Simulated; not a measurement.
Basis-set extrapolation for `CCC=S` (PBE0-D4/def2-TZVP geometry, frozen core, the Gaussian-basis code of the program). Multiplicity 1, RHF reference.

```tsv
	def2-TZVPP	def2-QZVPP
HF	-514.660542	-514.677333
MP2 correlation	-0.682170	-0.729095
CCSD(T) correlation	-0.759686	not run
```

Energies in hartree. Use E(X) = E(∞) + A·exp(−7.88·√X) for Hartree–Fock and E(X) = E(∞) + B·X^(−2.97) for correlation, with X = 3 and 4, and add CCSD(T) minus MP2 of the smaller set to the MP2 limit.

Question: What is the CCSD(T) energy at the basis-set limit?

Answer: HF limit: -514.677333 + (-0.016791) × 0.13774 = -514.67965. MP2 limit: -0.729095 + (-0.046925) × 0.74074 = -0.76385. Higher-order term: -0.759686 − (-0.682170) = -0.07752. Total: -515.52102 hartree, 264.6 kJ/mol below CCSD(T)/def2-TZVPP.

Wall times of runs on this molecule (10 atoms): PBE0-D4/def2-TZVPP single point, 3.1 s; PBE0-D4/def2-TZVP vibrational analysis, 2.3 min. They ran on 2 threads of AMD EPYC 7B13. The hosts were shared with other jobs. The program was a development build.
